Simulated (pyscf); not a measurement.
Single points on ωB97X-D3(BJ)/def2-SVP structures (PySCF, gas phase).

Question: `[NH2][SiH2][OH]` + `[Cl][AlH][Cl]` -> `[OH][SiH2][NH][Al]([Cl])[Cl]` + `[H][H]`
Surface: singlet. Broken: H–N, Al–H. Formed: Al–N, H–H. Give ΔE‡ and ΔE from ωB97M-D3(BJ)/def2-TZVP, relative to the separated reactants.

Answer: ΔE‡ = 5.1 kJ/mol, ΔE = -117.2 kJ/mol. Zero-point energy shifts the barrier by -0.7 kJ/mol. It is a four-centre exchange, with an imaginary mode of 1337i cm⁻¹. On the reactant side the descent ends in an adduct with a Al–N contact, 159.2 kJ/mol under the separated species and 149.9 kJ/mol under the saddle at ωB97X-D3(BJ)/def2-TZVP. On the product side the descent ends in HO–SiH₂–NH–Al(Cl)–Cl with a separate H₂ beside it (not fully relaxed), 22.4 kJ/mol over the separated species and 105.4 kJ/mol under the saddle at ωB97X-D3(BJ)/def2-TZVP. What is counted as formed (Al–N) is already present as a longer contact in the reactant adduct; forming that adduct is a step of its own. At the saddle there is also a short Al–H contact that neither side keeps. At ωB97X-D3(BJ)/def2-TZVP the barrier from the zero used here is -9.4 kJ/mol. HO–SiH₂–NH–Al(Cl)–Cl is closed into a four-membered ring by a dative Al–O contact, which also brings Al and Si close together. One saddle was located; it need not be the lowest between these sides.
